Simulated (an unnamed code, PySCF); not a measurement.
System: aziridine, C2H5N (charge 0, singlet). SMILES: C1CN1
Geometry from a B3LYP-D3(BJ)/def2-TZVP (unnamed code) optimisation:
```xyz
8

C     -0.0266    -0.3964     0.7404
N     -0.0403     0.8719     0.0001
C     -0.0474    -0.3972    -0.7389
H      0.8868     1.2834    -0.0132
H     -0.9333    -0.6098     1.2927
H     -0.9693    -0.6112    -1.2653
H      0.8882    -0.7010     1.2359
H      0.8531    -0.7023    -1.2597
```
Charge 0, spin multiplicity 1.

Wanted: vertical ionisation energy (to the doublet state of charge +1; each state is the SCF solution reached for its spin), in eV. Valence correlation only, unless marked. UHF or UKS for open shells. Spin-orbit coupling is left out. Non-relativistic. 

```json
[
 {"level": "HF/aug-cc-pVDZ", "program": "unnamed code", "vertical ionisation energy (eV)": "8.60"},
 {"level": "RI-HF/aug-cc-pVTZ", "program": "unnamed code", "vertical ionisation energy (eV)": "8.58"},
 {"level": "SVWN5/def2-TZVPD", "program": "unnamed code", "vertical ionisation energy (eV)": "9.89"},
 {"level": "PBE/def2-TZVPD", "program": "unnamed code", "vertical ionisation energy (eV)": "9.69"},
 {"level": "B3LYP/def2-TZVPD", "program": "unnamed code", "vertical ionisation energy (eV)": "9.80"},
 {"level": "PBE0/def2-TZVPD", "program": "unnamed code", "vertical ionisation energy (eV)": "9.74"},
 {"level": "BHLYP/def2-TZVPD", "program": "unnamed code", "vertical ionisation energy (eV)": "9.65"},
 {"level": "M06-2X/def2-TZVPD", "program": "PySCF", "vertical ionisation energy (eV)": "9.95"},
 {"level": "CAM-B3LYP/def2-TZVPD", "program": "unnamed code", "vertical ionisation energy (eV)": "9.83"},
 {"level": "wB97M-V/def2-TZVPD", "program": "unnamed code", "vertical ionisation energy (eV)": "9.83"},
 {"level": "wB97X-V/def2-TZVPD", "program": "unnamed code", "vertical ionisation energy (eV)": "9.81"},
 {"level": "B2PLYP/def2-TZVPD", "program": "unnamed code", "vertical ionisation energy (eV)": "9.79"},
 {"level": "MP2/aug-cc-pVDZ", "program": "unnamed code", "vertical ionisation energy (eV)": "9.97"},
 {"level": "CCSD(T)/aug-cc-pVDZ", "program": "unnamed code", "vertical ionisation energy (eV)": "9.74"}
]
```

For comparison, minus the highest occupied orbital energy (PySCF): 10.73 eV at HF/def2-TZVPD, 8.08 eV at MN15/def2-TZVPD, 6.04 eV at M06-L/def2-TZVPD.
